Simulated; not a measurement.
A made-up structure of C₃H₆N (charge +1), closed shell:

```json
{"atom": "C1", "x (Å)": "-0.9333", "y (Å)": "1.3563", "z (Å)": "-1.1237"}
{"atom": "C2", "x (Å)": "-0.2620", "y (Å)": "0.3806", "z (Å)": "-0.3153"}
{"atom": "N3", "x (Å)": "0.2712", "y (Å)": "-0.3944", "z (Å)": "0.3268"}
{"atom": "C4", "x (Å)": "0.9361", "y (Å)": "-1.3604", "z (Å)": "1.1270"}
{"atom": "H5", "x (Å)": "-1.8166", "y (Å)": "0.9009", "z (Å)": "-1.5792"}
{"atom": "H6", "x (Å)": "-1.2354", "y (Å)": "2.1985", "z (Å)": "-0.4953"}
{"atom": "H7", "x (Å)": "-0.2539", "y (Å)": "1.7054", "z (Å)": "-1.9059"}
{"atom": "H8", "x (Å)": "-0.6467", "y (Å)": "0.2775", "z (Å)": "0.6670"}
{"atom": "H9", "x (Å)": "1.8321", "y (Å)": "-0.9035", "z (Å)": "1.5474"}
{"atom": "H10", "x (Å)": "0.2602", "y (Å)": "-1.6748", "z (Å)": "1.9224"}
```

It is relaxed with PBE-D4/def2-SVP and then PBE0-D4/def2-TZVP. Atoms count as bonded within 1.22 times the sum of their covalent radii (H–H: 0.88 Å). The end point is not checked to be a true minimum.

Question: Does its bonding change? (A judgement: the text doesn't fix the answer.)

Answer: The calculation gives: Yes. Formed: none; broken: N3–H8.

Where it ends: The first stage lowers the energy by 5.47 eV in 15 steps. It ends as C₃H₆N ([CH2][N][CH][CH3]), total charge +1:
```
10
angstrom
C -0.8148 1.1746 -1.0520
C -0.7139 0.6226 0.3122
N 0.1188 -0.2405 0.6595
C 0.9474 -1.0985 1.0020
H -1.8289 0.9922 -1.4229
H -0.6979 2.2618 -0.9933
H -0.0799 0.7498 -1.7317
H -1.3958 0.9692 1.0923
H 1.9202 -0.7893 1.3839
H 0.6964 -2.1559 0.9212
```

Labels in which every atom is bracketed show which atoms are joined, not bond orders.

For scale, one of the runs: PBE0-D4/def2-TZVP relaxation, 160 basis functions, launched by `dft run in.yaml --threads 2 --pin off --events-out ev --progress --plain --max-ram 4352MiB`. The run took about 33 s on 2 CPU threads of an Arm Neoverse V2 (shared host).
